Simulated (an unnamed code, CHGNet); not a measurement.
# How well does each level of theory give the formation enthalpy of rock-salt PbTe?

Reference value: -0.366 eV/atom (measured, 298 K, copied from a table, unchecked, no zero-point or thermal correction; as tabulated in the CRC Handbook).

```tsv
level (code)	value (eV/atom)	difference (eV/atom)
CHGNet-r²SCAN	-0.544	-0.178
LDA (unnamed code)	-0.358	+0.008
PBE (unnamed code)	-0.406	-0.040
rVV10 (unnamed code)	-0.400	-0.034
r²SCAN (unnamed code)	-0.504	-0.138
r²SCAN+rVV10 (unnamed code)	-0.487	-0.121
r²SCAN0 (unnamed code)	-0.553	-0.187
```

Once the reference is moved by up to 0.100 eV/atom (a margin picked here for doubts on the reference and the settings, and for temperature and zero-point motion) and values within 0.010 eV/atom count as equal, the nearest can be LDA (+0.008 eV/atom), rVV10 (-0.034 eV/atom), PBE (-0.040 eV/atom) or r²SCAN+rVV10 (-0.121 eV/atom).

The reference isn't brought to a static lattice, while the calculations are for one, so the differences are not the levels' errors alone.  Density-functional levels without +SOC have no spin–orbit coupling, which shifts binding energies of heavy elements. Each level is taken at its own relaxed cell. The unnamed code's density-functional and Hartree–Fock values are scalar-relativistic unless marked +SOC, with PAW data made under PBE.

Machine-learned potentials (CHGNet-r²SCAN) are trained on DFT data: a solid inside that data is no test of them.

Differences are worked out from the printed values.

The unnamed code is a program for electronic structure.
